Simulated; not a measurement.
## Worked example: C2H3F2 → C2H2F2 + H

Species: C2H3F2 `[CH2]C(F)F`, doublet; C2H2F2 (vinylidene fluoride) `C=C(F)F`, singlet; H atom, doublet. 

Shapes, held fixed at every level: PBE0-D4/def2-TZVP. Flexible molecules stand in one conformer, not always the lowest. Programs: an electronic-structure code. The zero-point and thermal change to 298 K, harmonic and unscaled (PBE0-D4/def2-TZVP), is -19.0 kJ/mol.

At CCSD(T)/CBS estimate; 1 Eh = 2625.50 kJ/mol:

| species | energy (Eh) |
| --- | --- |
| C2H3F2 | -277.417996 |
| C2H2F2 | -276.852808 |
| H | -0.500000 |

Question: Work out ΔH(298 K) of the reaction at this level.

Answer: 
1. Products less reactants: (-276.852808) + (-0.500000) − [(-277.417996)] = 0.065188 Eh = +171.2 kJ/mol.
2. With the thermal change: +171.2 + (-19.0) = +152.2 kJ/mol.

Other levels give +146.4 (PBE0/def2-SVP) to +162.5 kJ/mol (HF/def2-SVP). No measured value is set beside it here. Open shells run unrestricted unless RO is named. The CBS estimate extrapolates MP2 from def2-TZVPP and def2-QZVPP and adds CCSD(T) − MP2 in the triple-zeta set, cores frozen.

Timing: 18 of the runs behind this took 0.04 s to 7 min of wall time each (median 4.6 s), on 1 to 4 threads of various AMD EPYC, Arm Neoverse and Intel Xeon processors (where recorded), plus one NVIDIA H100 GPU for one of the runs. Some hosts and some GPUs were shared, so the times are rough. The program was a development build.
